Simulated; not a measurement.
A run for the program: R-PBE0/def2-TZVPP on NaCl, 2S+1 = 1, a spin state set in the input, which need not be the lowest, a point of a bond scan (R = 2.367 Å).

Input:
```yaml
crystal:
  periodic: [false, false, false]
  atoms:
    - {symbol: Na, position_ang: [0.00000000, 0.00000000, 0.00000000]}
    - {symbol: Cl, position_ang: [0.00000000, 0.00000000, 2.36714600]}
basis:
  gaussian:
    orbitals: def2-TZVPP
    pivot_positions_ang: [[0.00000000, 0.00000000, 0.00000000], [0.00000000, 0.00000000, 2.36714600]]
hamiltonian:
  xc: {name: PBE0}
output: {forces: true, orbitals: {seedname: ./end}}
```

Give the final energy of this run.

-622.3210 hartree.
